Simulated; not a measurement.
# The pair F₂···F₂: a pair, distance and slip, part 2 of 2

A grid of calculations on the pair F₂···F₂, to see where the energy is lowest and how it rises around there.

RKS B3LYP-D4/def2-TZVPD. Earlier steps stand in the parts before.

### 9 Energy over the grid

169 points were computed. Energies in kcal/mol, from the two partners far apart, frozen as in the relaxed pair, each in its own basis (no counterpoise correction):

```csv
"sideways slip of F1, F2 (Å) ↓, separation of F3 and F1 along their line in the relaxed pair (Å) →",2.352,2.413,2.515,2.639,2.781,2.939,3.110,3.292,3.485,3.689,3.901,4.122,4.352
2.20,−0.262,−0.270,−0.263,−0.235,−0.198,−0.158,−0.125,−0.097,−0.078,−0.064,−0.053,−0.043,−0.035
1.83,−0.210,−0.243,−0.263,−0.253,−0.220,−0.179,−0.141,−0.110,−0.088,−0.070,−0.059,−0.048,−0.040
1.47,0.002,−0.092,−0.183,−0.223,−0.218,−0.190,−0.153,−0.121,−0.096,−0.077,−0.064,−0.052,−0.043
1.10,0.331,0.143,−0.056,−0.172,−0.211,−0.201,−0.169,−0.135,−0.106,−0.084,−0.068,−0.056,−0.045
0.73,0.581,0.308,0.015,−0.162,−0.230,−0.228,−0.195,−0.153,−0.119,−0.091,−0.073,−0.059,−0.047
0.37,0.612,0.305,−0.018,−0.209,−0.276,−0.268,−0.222,−0.172,−0.129,−0.097,−0.076,−0.060,−0.048
0.00,0.527,0.231,−0.076,−0.250,−0.304,−0.285,−0.232,−0.177,−0.131,−0.097,−0.075,−0.058,−0.047
−0.37,0.461,0.199,−0.072,−0.228,−0.275,−0.257,−0.210,−0.160,−0.119,−0.088,−0.069,−0.054,−0.043
−0.73,0.367,0.169,−0.041,−0.163,−0.205,−0.195,−0.163,−0.126,−0.097,−0.074,−0.058,−0.047,−0.037
−1.10,0.199,0.085,−0.037,−0.110,−0.135,−0.130,−0.111,−0.090,−0.071,−0.057,−0.046,−0.038,−0.031
−1.47,0.039,−0.006,−0.053,−0.080,−0.087,−0.082,−0.071,−0.059,−0.049,−0.041,−0.035,−0.029,−0.024
−1.83,−0.043,−0.052,−0.060,−0.061,−0.059,−0.052,−0.046,−0.040,−0.034,−0.030,−0.026,−0.022,−0.019
−2.20,−0.061,−0.059,−0.054,−0.048,−0.041,−0.036,−0.031,−0.028,−0.025,−0.022,−0.020,−0.017,−0.014
```

On the same grid, dipole moment (D):

| sideways slip of F1, F2 (Å) ↓, separation of F3 and F1 along their line in the relaxed pair (Å) → | 2.352 | 2.413 | 2.515 | 2.639 | 2.781 | 2.939 | 3.110 | 3.292 | 3.485 | 3.689 | 3.901 | 4.122 | 4.352 |
| --- | --- | --- | --- | --- | --- | --- | --- | --- | --- | --- | --- | --- | --- |
| 2.20 | 0.049 | 0.043 | 0.036 | 0.030 | 0.024 | 0.020 | 0.016 | 0.014 | 0.011 | 0.009 | 0.008 | 0.007 | 0.006 |
| 1.83 | 0.057 | 0.050 | 0.041 | 0.033 | 0.027 | 0.022 | 0.018 | 0.015 | 0.012 | 0.010 | 0.009 | 0.007 | 0.006 |
| 1.47 | 0.059 | 0.052 | 0.043 | 0.035 | 0.028 | 0.023 | 0.019 | 0.016 | 0.013 | 0.011 | 0.009 | 0.008 | 0.006 |
| 1.10 | 0.064 | 0.057 | 0.047 | 0.038 | 0.031 | 0.025 | 0.021 | 0.017 | 0.014 | 0.012 | 0.010 | 0.008 | 0.007 |
| 0.73 | 0.091 | 0.080 | 0.064 | 0.050 | 0.039 | 0.031 | 0.025 | 0.020 | 0.016 | 0.013 | 0.011 | 0.009 | 0.007 |
| 0.37 | 0.137 | 0.117 | 0.090 | 0.068 | 0.051 | 0.038 | 0.029 | 0.023 | 0.018 | 0.015 | 0.012 | 0.009 | 0.008 |
| 0.00 | 0.163 | 0.139 | 0.107 | 0.080 | 0.058 | 0.043 | 0.032 | 0.025 | 0.019 | 0.015 | 0.012 | 0.010 | 0.008 |
| −0.37 | 0.147 | 0.126 | 0.099 | 0.075 | 0.056 | 0.042 | 0.032 | 0.024 | 0.019 | 0.015 | 0.012 | 0.010 | 0.008 |
| −0.73 | 0.102 | 0.089 | 0.073 | 0.058 | 0.045 | 0.035 | 0.027 | 0.021 | 0.017 | 0.014 | 0.011 | 0.009 | 0.007 |
| −1.10 | 0.057 | 0.052 | 0.045 | 0.038 | 0.032 | 0.026 | 0.021 | 0.018 | 0.014 | 0.012 | 0.010 | 0.008 | 0.006 |
| −1.47 | 0.030 | 0.029 | 0.027 | 0.024 | 0.021 | 0.018 | 0.016 | 0.013 | 0.011 | 0.009 | 0.008 | 0.007 | 0.006 |
| −1.83 | 0.020 | 0.019 | 0.018 | 0.016 | 0.014 | 0.013 | 0.011 | 0.010 | 0.009 | 0.007 | 0.006 | 0.005 | 0.005 |
| −2.20 | 0.016 | 0.015 | 0.014 | 0.012 | 0.011 | 0.010 | 0.009 | 0.008 | 0.007 | 0.006 | 0.005 | 0.005 | 0.004 |

The largest force on an atom (eV/Å) at each point:

```
sideways slip of F1, F2 (Å) ↓, separation of F3 and F1 along their line in the relaxed pair (Å) →  2.352  2.413  2.515  2.639  2.781  2.939  3.110  3.292  3.485  3.689  3.901  4.122  4.352
                                                                                             2.20   0.02   0.01   0.02   0.02   0.02   0.03   0.03   0.03   0.03   0.03   0.03   0.03   0.03
                                                                                             1.83   0.03   0.02   0.02   0.02   0.02   0.02   0.03   0.03   0.03   0.03   0.03   0.03   0.03
                                                                                             1.47   0.08   0.06   0.04   0.02   0.02   0.02   0.03   0.03   0.03   0.03   0.03   0.03   0.03
                                                                                             1.10   0.15   0.11   0.07   0.04   0.02   0.02   0.03   0.03   0.03   0.03   0.03   0.03   0.03
                                                                                             0.73   0.18   0.14   0.08   0.04   0.02   0.02   0.02   0.02   0.03   0.03   0.03   0.03   0.03
                                                                                             0.37   0.21   0.15   0.07   0.03   0.02   0.01   0.02   0.02   0.02   0.03   0.03   0.03   0.03
                                                                                             0.00   0.23   0.17   0.09   0.03   0.00   0.01   0.02   0.02   0.02   0.03   0.03   0.03   0.03
                                                                                            −0.37   0.24   0.17   0.10   0.04   0.01   0.01   0.02   0.02   0.03   0.03   0.03   0.03   0.03
                                                                                            −0.73   0.19   0.14   0.08   0.04   0.02   0.02   0.02   0.03   0.03   0.03   0.03   0.03   0.03
                                                                                            −1.10   0.11   0.09   0.05   0.04   0.03   0.02   0.03   0.03   0.03   0.03   0.03   0.03   0.03
                                                                                            −1.47   0.06   0.05   0.04   0.03   0.03   0.03   0.03   0.03   0.03   0.03   0.03   0.03   0.03
                                                                                            −1.83   0.04   0.04   0.03   0.03   0.03   0.03   0.03   0.03   0.03   0.03   0.03   0.03   0.03
                                                                                            −2.20   0.03   0.03   0.03   0.03   0.03   0.03   0.03   0.03   0.03   0.03   0.03   0.03   0.03
```

### 10 What came out

This closing draws on all 2 parts.

| quantity | value |
| --- | --- |
| lowest point | (2.781 Å, 0.00 Å), −0.304 kcal/mol |
| highest computed point | (2.352 Å, 0.37 Å), 0.917 kcal/mol above the lowest |
| dipole moment (D) | 0.004 at (4.352 Å, −2.20 Å) to 0.163 at (2.352 Å, 0.00 Å); 0.058 at the lowest point |
| largest force on an atom (eV/Å) | 0.00 at (2.781 Å, 0.00 Å) to 0.24 at (2.352 Å, −0.37 Å); 0.00 at the lowest point |
| time for the whole task | 11 min on 1 thread, shared host |

What this shows: The lowest computed point is at (2.781 Å, 0.00 Å), −0.304 kcal/mol from the two partners far apart, frozen as in the relaxed pair, each in its own basis (no counterpoise correction). The highest computed point, (2.352 Å, 0.37 Å), lies 0.917 kcal/mol above the lowest. Round the minimum the two coordinates are nearly uncoupled. No counterpoise correction was made, so wells between separate parts tend to come out somewhat too deep.

Hardware used for the timed run behind this: one thread of Arm Neoverse V1. The machine was shared with other jobs. The program was a development build.
